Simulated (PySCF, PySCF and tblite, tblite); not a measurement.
# C3H9N: conformers and averaged spectra, part 2 of 4

PySCF and tblite. Atoms count from 0.

## Step 9: Shieldings, conformer 1: PBE0/pcSseg-2

Job settings and geometry (Å):

```
{"job": {"xc": "PBE0", "basis": "pcSseg-2", "kind": "nmr", "pop": true}, "charge": 0, "multiplicity": 1}
C     -1.706061    -0.063698    -0.550696
C     -0.252820     0.372445    -0.637888
C      0.674533    -0.413356     0.286560
N      2.074902    -0.046572     0.251832
H     -1.820484    -1.127356    -0.816283
H     -2.349175     0.518025    -1.228211
H     -2.100413     0.062445     0.470864
H      0.109679     0.267549    -1.676967
H     -0.167383     1.447772    -0.396134
H      0.591058    -1.489789     0.051186
H      0.314986    -0.314720     1.326773
H      2.185351     0.938714     0.486370
H      2.441438    -0.150974    -0.693022
```

The program printed:

```text
coarse grid: 9904 points
cycle   1  E = -174.2927876659  dE =  1.341e-01  |g| = 4.212e-01  |ddm| = 2.143e+00
cycle   2  E = -174.2774580041  dE =  1.533e-02  |g| = 5.048e-01  |ddm| = 8.631e-01
cycle   3  E = -174.3378078575  dE = -6.035e-02  |g| = 3.664e-02  |ddm| = 4.855e-01
cycle   4  E = -174.3379841377  dE = -1.763e-04  |g| = 1.953e-02  |ddm| = 3.438e-02
cycle   5  E = -174.3380641051  dE = -7.997e-05  |g| = 4.919e-03  |ddm| = 1.587e-02
cycle   6  E = -174.3380694677  dE = -5.363e-06  |g| = 6.642e-04  |ddm| = 3.832e-03
final grid: 92968 points
cycle   7  E = -174.3406332123  dE = -9.046e-05  |g| = 7.891e-03  |ddm| = 3.972e-02
cycle   8  E = -174.3406270269  dE =  6.185e-06  |g| = 9.398e-03  |ddm| = 1.297e-02
cycle   9  E = -174.3406484839  dE = -2.146e-05  |g| = 3.798e-04  |ddm| = 7.121e-03
cycle  10  E = -174.3406485000  dE = -1.604e-08  |g| = 2.560e-04  |ddm| = 4.430e-04
cycle  11  E = -174.3406485138  dE = -1.380e-08  |g| = 5.236e-05  |ddm| = 1.932e-04
cycle  12  E = -174.3406485144  dE = -5.898e-10  |g| = 1.171e-05  |ddm| = 4.710e-05
converged SCF energy = -174.3406485144

GIAO shielding tensors (ppm)
atom      isotropic    diamagn.    paramagn.     s11        s22        s33       span
  0 C      170.770     240.180     -69.410    161.805    164.680    185.824     24.019
  1 C      146.395     243.676     -97.281    126.643    143.413    169.129     42.486
  2 C      133.001     242.054    -109.052    104.959    131.730    162.315     57.356
  3 N      219.580     313.663     -94.083    196.090    220.521    242.128     46.038
  4 H       30.491      29.545       0.947     26.549     28.589     36.335      9.786
  5 H       30.177      28.274       1.903     25.897     27.624     37.010     11.113
  6 H       30.489      29.830       0.659     26.548     28.582     36.337      9.789
  7 H       29.985      31.894      -1.909     26.256     29.852     33.847      7.591
  8 H       29.986      32.238      -2.251     26.260     29.851     33.848      7.588
  9 H       28.806      30.994      -2.188     23.841     29.871     32.706      8.864
 10 H       28.804      31.305      -2.502     23.834     29.872     32.706      8.871
 11 H       30.907      31.561      -0.654     24.945     28.437     39.339     14.395
 12 H       30.903      31.182      -0.280     24.940     28.430     39.338     14.398
```

It took 36 s on 1 thread of Arm Neoverse V2, shared host; peak memory 0.98 GiB.

This run: HOMO -6.84 eV, LUMO 0.60 eV; dipole 1.40 D.

The fields below are evaluated on a grid from the run's orbitals.

Frontier orbitals at PBE0/pcSseg-2, with the share of their density that lies nearest to each atom:

| orbital | energy (eV) | lies on |
| --- | --- | --- |
| HOMO | -6.84 | N3 61 %; C1 9 %; H11, H12 about 8 % each |
| LUMO | 0.60 | 4 H atoms about 15 % each; H9, H10 about 7 % each |

ELF in a plane through or near 5 of the atoms.

Values, 10 rows by 14 columns:
```
0.00 0.00 0.00 0.00 0.00 0.00 0.00 0.00 0.00 0.00 0.00 0.00 0.00 0.00
0.00 0.00 0.00 0.00 0.00 0.00 0.00 0.00 0.00 0.00 0.00 0.00 0.00 0.00
0.00 0.00 0.01 0.08 0.01 0.05 0.16 0.06 0.00 0.01 0.01 0.00 0.00 0.00
0.00 0.00 0.49 0.84 0.26 0.26 0.63 0.20 0.01 0.26 0.16 0.02 0.00 0.00
0.00 0.03 0.62 0.95 0.74 0.69 0.36 0.49 0.33 0.59 0.46 0.07 0.00 0.00
0.00 0.01 0.16 0.65 0.36 0.69 0.81 0.39 0.91 0.44 0.83 0.58 0.07 0.00
0.00 0.00 0.01 0.21 0.44 0.07 0.28 0.56 0.47 0.63 1.00 0.99 0.26 0.00
0.00 0.00 0.00 0.02 0.06 0.01 0.14 0.36 0.15 0.07 0.90 0.77 0.02 0.00
0.00 0.00 0.00 0.00 0.00 0.00 0.01 0.02 0.01 0.00 0.00 0.00 0.00 0.00
0.00 0.00 0.00 0.00 0.00 0.00 0.00 0.00 0.00 0.00 0.00 0.00 0.00 0.00
```
The map spans 10.2 Å across and 7.7 Å up, centred on the molecule. Atoms in the plane (x, y in Å): C0 (1.7, 0.0), C1 (0.3, -0.5), C2 (-0.8, 0.6), N3 (-2.1, 0.1), H5 (2.5, -0.8).

log10 of the density (e/Å³) in the same plane.

Values, 10 rows by 14 columns:
```
-4.0 -4.0 -4.0 -4.0 -4.0 -4.0 -4.0 -4.0 -4.0 -4.0 -4.0 -4.0 -4.0 -4.0
-4.0 -4.0 -4.0 -3.9 -3.6 -3.1 -2.9 -3.1 -3.5 -3.7 -3.9 -4.0 -4.0 -4.0
-4.0 -3.8 -3.0 -2.4 -2.3 -1.7 -1.4 -1.8 -2.5 -2.4 -2.5 -3.1 -3.9 -4.0
-4.0 -3.0 -2.1 -1.3 -1.1 -0.7 -0.3 -1.0 -1.6 -1.1 -1.4 -2.3 -3.3 -4.0
-3.9 -2.6 -1.5 -0.1  0.4  0.2  1.4 -0.3 -0.5  0.1 -0.4 -1.5 -2.7 -3.8
-4.0 -2.8 -1.5  0.0  0.8  0.0  0.0  0.3  0.2  1.1  0.0 -1.1 -2.3 -3.5
-4.0 -3.4 -2.3 -1.0 -0.7 -1.1 -0.6  0.1 -0.2 -0.5  0.0 -1.0 -2.3 -3.5
-4.0 -4.0 -3.1 -2.2 -1.9 -2.0 -1.3 -0.8 -1.2 -1.6 -1.4 -1.9 -2.8 -3.9
-4.0 -4.0 -4.0 -3.5 -3.2 -3.0 -2.5 -2.3 -2.5 -3.0 -3.0 -3.3 -3.9 -4.0
-4.0 -4.0 -4.0 -4.0 -4.0 -3.9 -3.5 -3.4 -3.6 -4.0 -4.0 -4.0 -4.0 -4.0
```
The map spans 10.2 Å across and 7.7 Å up, centred on the molecule. Atoms in the plane (x, y in Å): C0 (1.7, 0.0), C1 (0.3, -0.5), C2 (-0.8, 0.6), N3 (-2.1, 0.1), H5 (2.5, -0.8).

On the surface of density 0.002 e/bohr³ the electrostatic potential runs from -1.78 V near N3 to 1.36 V near H11.

## Step 10: Single-point energy, conformer 1: PBE0/def2-TZVP

The job, as its differences from that of step 9:

```diff
@@ -1,2 +1,2 @@
-{"job": {"xc": "PBE0", "basis": "pcSseg-2", "kind": "nmr", "pop": true}, "charge": 0, "multiplicity": 1}
+{"job": {"xc": "PBE0", "basis": "def2-TZVP", "kind": "sp"}, "charge": 0, "multiplicity": 1}
 C     -1.706061    -0.063698    -0.550696
```

The program printed:

```text
coarse grid: 9904 points
cycle   1  E = -174.3038706012  dE =  1.398e-01  |g| = 4.188e-01  |ddm| = 2.280e+00
cycle   2  E = -174.2896652132  dE =  1.421e-02  |g| = 5.009e-01  |ddm| = 1.029e+00
cycle   3  E = -174.3483636850  dE = -5.870e-02  |g| = 3.318e-02  |ddm| = 5.996e-01
cycle   4  E = -174.3485005596  dE = -1.369e-04  |g| = 1.966e-02  |ddm| = 3.503e-02
cycle   5  E = -174.3485811053  dE = -8.055e-05  |g| = 4.585e-03  |ddm| = 1.760e-02
cycle   6  E = -174.3485858626  dE = -4.757e-06  |g| = 6.317e-04  |ddm| = 3.917e-03
final grid: 92968 points
cycle   7  E = -174.3367347556  dE = -5.990e-05  |g| = 8.008e-03  |ddm| = 4.635e-02
cycle   8  E = -174.3367287304  dE =  6.025e-06  |g| = 9.428e-03  |ddm| = 1.593e-02
cycle   9  E = -174.3367500096  dE = -2.128e-05  |g| = 3.823e-04  |ddm| = 8.537e-03
cycle  10  E = -174.3367500300  dE = -2.039e-08  |g| = 2.270e-04  |ddm| = 5.096e-04
cycle  11  E = -174.3367500408  dE = -1.082e-08  |g| = 4.685e-05  |ddm| = 1.864e-04
cycle  12  E = -174.3367500413  dE = -4.889e-10  |g| = 1.148e-05  |ddm| = 5.071e-05
converged SCF energy = -174.3367500413
```

It took 5.1 s on 1 thread of Arm Neoverse V2, shared host; peak memory 0.78 GiB.

In short: HOMO -6.79 eV, LUMO 1.10 eV; dipole 1.39 D.

## Step 11: Shieldings, conformer 2: PBE0/pcSseg-2

Job settings and geometry (Å):

```
{"job": {"xc": "PBE0", "basis": "pcSseg-2", "kind": "nmr", "pop": false}, "charge": 0, "multiplicity": 1}
C      1.427449    -0.376288    -0.008115
C      0.344486     0.485302     0.621258
C     -0.911863     0.626919    -0.241011
N     -1.626818    -0.592346    -0.557508
H      1.063120    -1.397804    -0.202807
H      2.309834    -0.464826     0.643193
H      1.764098     0.044120    -0.970164
H      0.057291     0.062784     1.602046
H      0.744858     1.492265     0.832800
H     -0.641954     1.119928    -1.192499
H     -1.612573     1.316837     0.259925
H     -1.878375    -1.090409     0.294746
H     -1.043938    -1.225995    -1.099593
```

The program printed:

```text
coarse grid: 9904 points
cycle   1  E = -174.2918042433  dE =  1.352e-01  |g| = 4.237e-01  |ddm| = 2.149e+00
cycle   2  E = -174.2742600843  dE =  1.754e-02  |g| = 5.166e-01  |ddm| = 8.299e-01
cycle   3  E = -174.3371365557  dE = -6.288e-02  |g| = 4.385e-02  |ddm| = 4.776e-01
cycle   4  E = -174.3374506137  dE = -3.141e-04  |g| = 1.824e-02  |ddm| = 4.636e-02
cycle   5  E = -174.3375172964  dE = -6.668e-05  |g| = 6.222e-03  |ddm| = 1.599e-02
cycle   6  E = -174.3375259302  dE = -8.634e-06  |g| = 7.458e-04  |ddm| = 5.417e-03
final grid: 92968 points
cycle   7  E = -174.3400306701  dE = -8.357e-05  |g| = 7.912e-03  |ddm| = 4.539e-02
cycle   8  E = -174.3400234884  dE =  7.182e-06  |g| = 9.642e-03  |ddm| = 1.273e-02
cycle   9  E = -174.3400459339  dE = -2.245e-05  |g| = 4.484e-04  |ddm| = 7.457e-03
cycle  10  E = -174.3400459611  dE = -2.721e-08  |g| = 2.629e-04  |ddm| = 4.836e-04
cycle  11  E = -174.3400459753  dE = -1.418e-08  |g| = 6.047e-05  |ddm| = 1.988e-04
cycle  12  E = -174.3400459761  dE = -7.650e-10  |g| = 9.862e-06  |ddm| = 4.945e-05
converged SCF energy = -174.3400459761

GIAO shielding tensors (ppm)
atom      isotropic    diamagn.    paramagn.     s11        s22        s33       span
  0 C      172.555     243.258     -70.703    156.947    174.601    186.116     29.170
  1 C      151.546     242.634     -91.088    139.262    148.306    167.070     27.808
  2 C      135.569     239.940    -104.371    114.270    139.246    153.191     38.921
  3 N      231.867     317.914     -86.047    196.651    229.173    269.776     73.126
  4 H       30.032      31.589      -1.557     25.645     29.741     34.711      9.066
  5 H       30.225      29.112       1.113     25.926     27.707     37.041     11.115
  6 H       30.797      30.409       0.388     26.944     28.168     37.280     10.335
  7 H       30.194      31.559      -1.364     25.928     29.070     35.584      9.656
  8 H       29.746      30.442      -0.697     25.167     28.409     35.661     10.495
  9 H       28.925      30.107      -1.183     23.893     28.692     34.190     10.297
 10 H       28.334      29.080      -0.746     22.673     28.420     33.909     11.236
 11 H       31.676      32.229      -0.554     25.564     28.217     41.247     15.684
 12 H       30.297      33.190      -2.893     23.750     28.644     38.497     14.747
```

It took 28 s on 1 thread of Arm Neoverse V2, shared host; peak memory 0.94 GiB.

Key values: HOMO -6.83 eV, LUMO 0.54 eV; dipole 1.35 D.

## Step 12: Single-point energy, conformer 2: PBE0/def2-TZVP

The job, as its differences from that of step 11:

```diff
@@ -1,2 +1,2 @@
-{"job": {"xc": "PBE0", "basis": "pcSseg-2", "kind": "nmr", "pop": false}, "charge": 0, "multiplicity": 1}
+{"job": {"xc": "PBE0", "basis": "def2-TZVP", "kind": "sp"}, "charge": 0, "multiplicity": 1}
 C      1.427449    -0.376288    -0.008115
```

The program printed:

```text
coarse grid: 9904 points
cycle   1  E = -174.3030047130  dE =  1.409e-01  |g| = 4.213e-01  |ddm| = 2.281e+00
cycle   2  E = -174.2865402495  dE =  1.646e-02  |g| = 5.130e-01  |ddm| = 9.748e-01
cycle   3  E = -174.3478120032  dE = -6.127e-02  |g| = 4.025e-02  |ddm| = 5.777e-01
cycle   4  E = -174.3480742886  dE = -2.623e-04  |g| = 1.896e-02  |ddm| = 4.988e-02
cycle   5  E = -174.3481468650  dE = -7.258e-05  |g| = 5.861e-03  |ddm| = 1.793e-02
cycle   6  E = -174.3481546355  dE = -7.770e-06  |g| = 7.107e-04  |ddm| = 5.694e-03
final grid: 92968 points
cycle   7  E = -174.3361998002  dE = -5.374e-05  |g| = 8.022e-03  |ddm| = 4.895e-02
cycle   8  E = -174.3361927913  dE =  7.009e-06  |g| = 9.657e-03  |ddm| = 1.495e-02
cycle   9  E = -174.3362150422  dE = -2.225e-05  |g| = 4.485e-04  |ddm| = 8.593e-03
cycle  10  E = -174.3362150745  dE = -3.229e-08  |g| = 2.319e-04  |ddm| = 5.388e-04
cycle  11  E = -174.3362150855  dE = -1.101e-08  |g| = 5.344e-05  |ddm| = 1.942e-04
cycle  12  E = -174.3362150861  dE = -6.173e-10  |g| = 9.685e-06  |ddm| = 5.147e-05
converged SCF energy = -174.3362150861
```

Wall time 5.1 s (1 thread of Arm Neoverse V2, shared host); peak memory 0.8 GiB.

This run: HOMO -6.79 eV, LUMO 1.02 eV; dipole 1.34 D.

## Step 13: Shieldings, conformer 3: PBE0/pcSseg-2

Job settings and geometry (Å):

```
{"job": {"xc": "PBE0", "basis": "pcSseg-2", "kind": "nmr", "pop": false}, "charge": 0, "multiplicity": 1}
C     -1.721651    -0.064067    -0.390967
C     -0.328580    -0.592355    -0.093551
C      0.715614     0.503665     0.045942
N      2.032369    -0.056915     0.276360
H     -1.741228     0.502306    -1.336196
H     -2.075581     0.612080     0.404243
H     -2.453262    -0.881010    -0.480153
H     -0.348216    -1.187117     0.838245
H      0.004266    -1.283984    -0.885106
H      0.375874     1.218357     0.829398
H      0.747712     1.083729    -0.893478
H      2.056309    -0.534175     1.176359
H      2.731987     0.679973     0.329119
```

The program printed:

```text
coarse grid: 9904 points
cycle   1  E = -174.2918280990  dE =  1.407e-01  |g| = 4.257e-01  |ddm| = 2.150e+00
cycle   2  E = -174.2721785716  dE =  1.965e-02  |g| = 5.256e-01  |ddm| = 8.739e-01
cycle   3  E = -174.3376495013  dE = -6.547e-02  |g| = 3.759e-02  |ddm| = 5.049e-01
cycle   4  E = -174.3378324129  dE = -1.829e-04  |g| = 2.107e-02  |ddm| = 3.554e-02
cycle   5  E = -174.3379283393  dE = -9.593e-05  |g| = 4.163e-03  |ddm| = 1.730e-02
cycle   6  E = -174.3379320724  dE = -3.733e-06  |g| = 7.774e-04  |ddm| = 3.313e-03
final grid: 92968 points
cycle   7  E = -174.3403806469  dE = -8.619e-05  |g| = 7.934e-03  |ddm| = 5.063e-02
cycle   8  E = -174.3403734450  dE =  7.202e-06  |g| = 9.644e-03  |ddm| = 1.327e-02
cycle   9  E = -174.3403960584  dE = -2.261e-05  |g| = 4.621e-04  |ddm| = 7.575e-03
cycle  10  E = -174.3403960868  dE = -2.839e-08  |g| = 2.769e-04  |ddm| = 5.254e-04
cycle  11  E = -174.3403961030  dE = -1.626e-08  |g| = 4.820e-05  |ddm| = 2.201e-04
cycle  12  E = -174.3403961035  dE = -4.887e-10  |g| = 1.236e-05  |ddm| = 4.731e-05
converged SCF energy = -174.3403961035

GIAO shielding tensors (ppm)
atom      isotropic    diamagn.    paramagn.     s11        s22        s33       span
  0 C      170.243     240.241     -69.998    160.539    164.155    186.036     25.497
  1 C      153.094     241.306     -88.211    137.548    152.628    169.107     31.559
  2 C      133.493     240.481    -106.988    112.607    127.698    160.173     47.566
  3 N      223.987     308.155     -84.167    188.930    233.815    249.217     60.287
  4 H       30.485      29.356       1.128     26.506     28.492     36.456      9.950
  5 H       30.425      29.633       0.792     26.443     28.515     36.317      9.874
  6 H       30.120      28.109       2.010     25.857     27.594     36.909     11.052
  7 H       30.025      31.307      -1.282     25.665     29.998     34.412      8.746
  8 H       29.625      30.486      -0.861     25.550     29.044     34.283      8.733
  9 H       28.375      31.532      -3.157     23.113     29.103     32.910      9.796
 10 H       28.824      30.962      -2.138     24.620     29.330     32.522      7.902
 11 H       31.077      30.805       0.272     24.367     29.470     39.395     15.029
 12 H       30.537      29.709       0.828     23.390     27.626     40.594     17.204
```

Run time: 32 s. Hardware: 1 thread of Arm Neoverse V2, shared host; peak memory 0.98 GiB.

In short: HOMO -6.86 eV, LUMO 0.64 eV; dipole 1.23 D.

## Step 14: Single-point energy, conformer 3: PBE0/def2-TZVP

The job, as its differences from that of step 13:

```diff
@@ -1,2 +1,2 @@
-{"job": {"xc": "PBE0", "basis": "pcSseg-2", "kind": "nmr", "pop": false}, "charge": 0, "multiplicity": 1}
+{"job": {"xc": "PBE0", "basis": "def2-TZVP", "kind": "sp"}, "charge": 0, "multiplicity": 1}
 C     -1.721651    -0.064067    -0.390967
```

The program printed:

```text
coarse grid: 9904 points
cycle   1  E = -174.3028825883  dE =  1.466e-01  |g| = 4.235e-01  |ddm| = 2.287e+00
cycle   2  E = -174.2844889336  dE =  1.839e-02  |g| = 5.215e-01  |ddm| = 8.587e-01
cycle   3  E = -174.3482143836  dE = -6.373e-02  |g| = 3.407e-02  |ddm| = 5.032e-01
cycle   4  E = -174.3483530538  dE = -1.387e-04  |g| = 2.139e-02  |ddm| = 4.123e-02
cycle   5  E = -174.3484512010  dE = -9.815e-05  |g| = 3.827e-03  |ddm| = 1.818e-02
cycle   6  E = -174.3484544312  dE = -3.230e-06  |g| = 7.455e-04  |ddm| = 3.187e-03
final grid: 92968 points
cycle   7  E = -174.3364414382  dE = -5.771e-05  |g| = 8.052e-03  |ddm| = 5.345e-02
cycle   8  E = -174.3364344312  dE =  7.007e-06  |g| = 9.666e-03  |ddm| = 1.452e-02
cycle   9  E = -174.3364568450  dE = -2.241e-05  |g| = 4.602e-04  |ddm| = 8.028e-03
cycle  10  E = -174.3364568773  dE = -3.231e-08  |g| = 2.495e-04  |ddm| = 5.063e-04
cycle  11  E = -174.3364568905  dE = -1.323e-08  |g| = 4.342e-05  |ddm| = 2.012e-04
cycle  12  E = -174.3364568910  dE = -4.152e-10  |g| = 1.229e-05  |ddm| = 5.198e-05
converged SCF energy = -174.3364568910
```

Wall time 5.8 s (1 thread of Arm Neoverse V2, shared host); peak memory 0.78 GiB.

This run: HOMO -6.81 eV, LUMO 1.16 eV; dipole 1.24 D.

## Step 15: Shieldings, conformer 4: PBE0/pcSseg-2

Job settings and geometry (Å):

```
{"job": {"xc": "PBE0", "basis": "pcSseg-2", "kind": "nmr", "pop": false}, "charge": 0, "multiplicity": 1}
C     -1.482273     0.410453     0.332828
C     -0.527749    -0.243001    -0.653356
C      0.814188    -0.624591    -0.040856
N      1.508987     0.540644     0.473121
H     -2.413931     0.733278    -0.156274
H     -1.008495     1.285940     0.799749
H     -1.752946    -0.287712     1.141731
H     -0.984381    -1.147286    -1.090458
H     -0.345746     0.438951    -1.504894
H      1.393917    -1.205164    -0.790947
H      0.635393    -1.313699     0.803657
H      1.800629     1.143139    -0.295370
H      2.358021     0.269534     0.963340
```

The program printed:

```text
coarse grid: 9904 points
cycle   1  E = -174.2889700709  dE =  1.394e-01  |g| = 4.355e-01  |ddm| = 2.152e+00
cycle   2  E = -174.2622186631  dE =  2.675e-02  |g| = 5.610e-01  |ddm| = 8.821e-01
cycle   3  E = -174.3366827488  dE = -7.446e-02  |g| = 4.016e-02  |ddm| = 5.181e-01
cycle   4  E = -174.3369257158  dE = -2.430e-04  |g| = 1.948e-02  |ddm| = 3.751e-02
cycle   5  E = -174.3370053802  dE = -7.966e-05  |g| = 5.109e-03  |ddm| = 1.662e-02
cycle   6  E = -174.3370110311  dE = -5.651e-06  |g| = 6.734e-04  |ddm| = 3.295e-03
final grid: 92968 points
cycle   7  E = -174.3399068569  dE = -7.995e-05  |g| = 8.248e-03  |ddm| = 3.755e-02
cycle   8  E = -174.3398971034  dE =  9.754e-06  |g| = 1.049e-02  |ddm| = 1.326e-02
cycle   9  E = -174.3399233701  dE = -2.627e-05  |g| = 5.945e-04  |ddm| = 7.841e-03
cycle  10  E = -174.3399234283  dE = -5.823e-08  |g| = 2.768e-04  |ddm| = 6.478e-04
cycle  11  E = -174.3399234439  dE = -1.555e-08  |g| = 6.581e-05  |ddm| = 2.179e-04
cycle  12  E = -174.3399234448  dE = -9.062e-10  |g| = 9.255e-06  |ddm| = 5.552e-05
converged SCF energy = -174.3399234448

GIAO shielding tensors (ppm)
atom      isotropic    diamagn.    paramagn.     s11        s22        s33       span
  0 C      171.396     241.482     -70.086    155.135    173.668    185.384     30.248
  1 C      154.349     240.145     -85.796    146.905    150.509    165.634     18.729
  2 C      136.495     238.468    -101.973    121.402    136.165    151.919     30.517
  3 N      228.015     307.760     -79.745    188.492    239.974    255.580     67.088
  4 H       30.390      28.511       1.879     26.052     28.029     37.089     11.036
  5 H       29.301      29.434      -0.133     24.278     29.529     34.097      9.820
  6 H       30.733      29.569       1.164     26.854     28.234     37.111     10.257
  7 H       29.752      29.622       0.130     25.120     28.373     35.763     10.643
  8 H       30.019      30.636      -0.617     25.814     28.894     35.350      9.535
  9 H       28.007      29.405      -1.397     22.326     27.682     34.014     11.688
 10 H       28.902      30.394      -1.491     24.993     27.966     33.748      8.756
 11 H       31.496      31.034       0.462     24.762     29.289     40.439     15.677
 12 H       30.636      30.033       0.603     23.427     27.816     40.666     17.239
```

Wall time 27 s (1 thread of Arm Neoverse V2, shared host); peak memory 1.2 GiB.

Key values: HOMO -6.84 eV, LUMO 0.58 eV; dipole 1.31 D.

## Step 16: Single-point energy, conformer 4: PBE0/def2-TZVP

The job, as its differences from that of step 15:

```diff
@@ -1,2 +1,2 @@
-{"job": {"xc": "PBE0", "basis": "pcSseg-2", "kind": "nmr", "pop": false}, "charge": 0, "multiplicity": 1}
+{"job": {"xc": "PBE0", "basis": "def2-TZVP", "kind": "sp"}, "charge": 0, "multiplicity": 1}
 C     -1.482273     0.410453     0.332828
```

The program printed:

```text
coarse grid: 9904 points
cycle   1  E = -174.3000826751  dE =  1.451e-01  |g| = 4.334e-01  |ddm| = 2.279e+00
cycle   2  E = -174.2747816898  dE =  2.530e-02  |g| = 5.562e-01  |ddm| = 8.733e-01
cycle   3  E = -174.3472776091  dE = -7.250e-02  |g| = 3.618e-02  |ddm| = 5.151e-01
cycle   4  E = -174.3474698700  dE = -1.923e-04  |g| = 1.994e-02  |ddm| = 4.008e-02
cycle   5  E = -174.3475532486  dE = -8.338e-05  |g| = 4.694e-03  |ddm| = 1.674e-02
cycle   6  E = -174.3475581050  dE = -4.856e-06  |g| = 6.457e-04  |ddm| = 3.242e-03
final grid: 92968 points
cycle   7  E = -174.3360544510  dE = -4.986e-05  |g| = 8.306e-03  |ddm| = 4.524e-02
cycle   8  E = -174.3360451609  dE =  9.290e-06  |g| = 1.040e-02  |ddm| = 1.480e-02
cycle   9  E = -174.3360707484  dE = -2.559e-05  |g| = 5.898e-04  |ddm| = 8.196e-03
cycle  10  E = -174.3360708116  dE = -6.322e-08  |g| = 2.416e-04  |ddm| = 6.474e-04
cycle  11  E = -174.3360708234  dE = -1.181e-08  |g| = 5.758e-05  |ddm| = 1.881e-04
cycle  12  E = -174.3360708241  dE = -7.224e-10  |g| = 9.134e-06  |ddm| = 5.011e-05
converged SCF energy = -174.3360708241
```

It took 5.3 s on 1 thread of Arm Neoverse V2, shared host; peak memory 0.79 GiB.

Key values: HOMO -6.80 eV, LUMO 1.08 eV; dipole 1.33 D.

[end of part 2 of 4]
